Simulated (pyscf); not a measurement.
O=V(Cl)(Cl)–Cl + H₂ → HO–VH(Cl)(Cl)–Cl, an addition across a multiple bond or ene-type step (singlet surface; H–H broken, H–O, H–V formed). Optimised with ωB97X-D3(BJ)/def2-SVP in PySCF. Energies in kcal/mol from the separated reactants.

Small-basis levels: PySCF, no dispersion term, spherical d functions. AM1 to PM7: differences of heats of formation from MOPAC, which are fitted to 298 K values and so differ in kind from electronic energies by zero-point and thermal terms. GFN2-xTB: tblite. Cost: rough CPU time at the saddle relative to B3LYP/6-31G*+LANL2DZ, from one job on a shared machine.

```
level                    barrier  reaction energy        cost
-----------------------  -------  ---------------  ----------
HF/STO-3G                   80.7            +43.4        0.05
HF/6-31G*+LANL2DZ           65.1            +11.4         0.1
MP2/6-31G*+LANL2DZ          88.4            +92.9         0.2
B3LYP/6-311+G**+LANL2DZ     48.3            +20.9           1
B3LYP/def2-SVP              49.4            +25.6         0.9
GFN2-xTB                    12.4            -12.7           –
PM7                         74.2            +74.9           –
ωB97M-D3(BJ)/def2-TZVP      47.0            +20.7           –
```

Against the last row the barrier runs from -34.5 (GFN2-xTB) to +41.5 kcal/mol (MP2/6-31G*+LANL2DZ). At MP2/6-31G*+LANL2DZ, PM7 this geometry lies under one side, so the entry may be no barrier of that level: it is a single point on another level's saddle. ωB97M-D3(BJ)/def2-TZVP has limits of its own. At the saddle V also has a short contact with the hydrogen that goes to O, which neither side keeps; the H–V bond of the product is to the other hydrogen. From the product side, [HO–V(Cl)(Cl)–Cl]• + H• lies, by one bond made or cut, 9.2 kcal/mol under this saddle at ωB97M-D3(BJ)/def2-TZVP. The same reactants have a lower exit, to O=VH(Cl)–Cl + HCl (barrier +34.0 kcal/mol at ωB97M-D3(BJ)/def2-TZVP, against +47.0 kcal/mol here). One saddle was located; it need not be the lowest between these sides.
